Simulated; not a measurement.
Geometry (Å), basis cc-pVDZ:
```xyz
2

C      0.00000     0.00000    -0.16250
H      0.00000     0.00000     0.97501
```

Output of a run of the program:

```
Functional definition: HF
integrals: 0.00 GiB planned
177 factors; integrals over basis functions are off by at most 1.1e-3 eV
mean field: 0.04 GiB planned
mean field evaluation 1: about -1031.1291 eV, gradient 6.8e0 eV
mean field evaluation 2: about -1031.1286 eV, gradient 6.8e0 eV
mean field evaluation 4: about -1031.3290 eV, gradient 3.3e-1 eV
mean field evaluation 8: about -1031.3298 eV, gradient 2.0e-5 eV
mean field evaluation 16: about -1031.3298 eV, gradient 4.9e-7 eV
mean field -1031.32975463 eV, -37.9006694222 hartree, gradient 4.9e-7 eV, S^2 0.000000; 0 other end points of the search recorded, 0 dependent functions left out; unrestricted orbitals would lower it
1 core orbitals not correlated
reference -1031.32975463 eV, -37.9006694222 hartree; 2, 2 occupied and 16, 16 virtual orbitals, 177 factors
second order -1.86457281 eV of doubles, -0.00000000 eV of singles
coupled cluster: 0.04 GiB planned
cycle   1  -2.36609206 eV  change   -5.0e-1 eV  update   6.2e-2
cycle   2  -2.68838943 eV  change   -3.2e-1 eV  update   3.2e-2
cycle   3  -2.70907355 eV  change   -2.1e-2 eV  update   9.8e-3
cycle   4  -2.71436248 eV  change   -5.3e-3 eV  update   3.3e-3
cycle   5  -2.71339557 eV  change    9.7e-4 eV  update   1.4e-3
cycle   6  -2.71372889 eV  change   -3.3e-4 eV  update   4.4e-4
cycle   7  -2.71408233 eV  change   -3.5e-4 eV  update   6.9e-5
cycle   8  -2.71394516 eV  change    1.4e-4 eV  update   1.4e-5
cycle   9  -2.71397534 eV  change   -3.0e-5 eV  update   3.4e-6
cycle  10  -2.71397406 eV  change    1.3e-6 eV  update   3.7e-7
perturbative correction -0.03856904 eV, -0.0014173860 hartree
Total energy: -1034.08229772 eV, -38.0018235152 hartree
```

**Question.** Write an input that produces this run.

**Answer.** This is not unique; one that fits is 
Input:
```yaml
crystal:
  periodic: [false, false, false]
  atoms:
    - {symbol: C, position_ang: [-0.00000000, -0.00000000, -0.16250200]}
    - {symbol: H, position_ang: [0.00000000, 0.00000000, 0.97501202]}
basis:
  gaussian:
    orbitals: cc-pVDZ
total_charge: 1
magnetization: {spin_polarized: false}
correlation: {method: ccsd_t, electrons: outside_noble_gas}
```
